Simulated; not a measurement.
Ideal-gas functions of C2H2FN (`NC#CF`) at 600 K and 1 bar, from a frequency run at PBE0-D4/def2-TZVP.

Molar mass 59.04 g/mol, point group Cs (symmetry number 1), electronic degeneracy 1, moments of inertia 1.65, 140.245, 141.39 u Å². Harmonic wavenumbers (cm⁻¹, unscaled): 203, 253, 356, 417, 649, 820, 1209, 1376, 1644, 2493, 3559, 3644.

Use S(trans) = R[1.5 ln M + 2.5 ln T − 1.1517]; rotational temperatures θ = 24.2544 K / I; S(rot) = R[ln(√π/σ · √(T³/θAθBθC)) + 1.5]; for each mode x = 1.438777 ν̃/T, S = R[x/(eˣ − 1) − ln(1 − e⁻ˣ)] and H = RT x/(eˣ − 1); 1 cm⁻¹ = 0.0119627 kJ/mol; R = 8.31446 J/(mol·K).

**Question.** By hand: the entropy, in J/(mol·K).

**Answer.** Translation 174.3. Rotation: θ = 14.6996, 0.1729, 0.1715 K, giving 100.5. Vibration, mode by mode: 14.38, 12.60, 9.88, 8.65, 5.43, 3.91, 1.88, 1.36, 0.81, 0.15, 0.02, 0.01, in all 59.1. Electronic 0.0. Sum 333.9 J/(mol·K).

**Question.** By hand: H − E and G − E in kJ/mol, counted from the electronic energy.

**Answer.** Zero-point energy ½ × 16623 × 0.0119627 = 99.4; thermal vibration 19.2; translation, rotation and pV give 4 RT = 20.0. H − E = 138.6 kJ/mol, and G − E = 138.6 − 600 × 333.9/1000 = -61.7 kJ/mol.

Vibration gives 18 % of the entropy. The sum counts one conformer and one mirror image; others add a mixing term.

Wall-clock times of runs on this molecule (6 atoms): PBE0-D4/def2-TZVP relaxation, 14 s; PBE0-D4/def2-TZVP vibrational analysis, 45 s. They ran on 2 threads of Intel Xeon 6975P-C. The hosts were shared, so the times are rough. The program was a development build.
